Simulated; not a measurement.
Chalcopyrite AgAlSe2, treated with PBE-D3(BJ) (PAW).

Settings: plane-wave cutoff 520 eV, 8×8×8 k mesh, Fermi–Dirac smearing 0.01 eV, no spin polarisation, scalar-relativistic PAW data made under PBE.

Energies at three volumes about the minimum:

| V (Å³/atom) | E − E_lowest (meV/atom) |
|---|---|
| 23.739 | 1.84 |
| 24.224 | 0.00 |
| 24.708 | 1.75 |

### Question
Fit a parabola by hand: where is the minimum, and what is the bulk modulus?

### Answer
Slopes: (0.00 − 1.84)/(24.224 − 23.739) = -3.794 and (1.75 − 0.00)/(24.708 − 24.224) = 3.616 meV/Å³. Curvature E″ = 2 × (3.616 − (-3.794))/(24.708 − 23.739) = 15.294 meV/Å⁶. From the middle of the first interval, the slope vanishes at V0 = 23.9815 − (-3.794)/15.294 = 24.230 Å³/atom. B = V0 E″ = 24.230 × 15.294 meV/Å³ × 0.1602 GPa per meV/Å³ = 59.4 GPa. The full Birch–Murnaghan fit to all volumes gives V0 = 24.221 Å³/atom and B0 = 59.4 GPa.

Shape and atoms are relaxed at each volume.

Note: the bulk modulus comes from volumes at which shape and atoms were relaxed.

The program is a first-principles code.
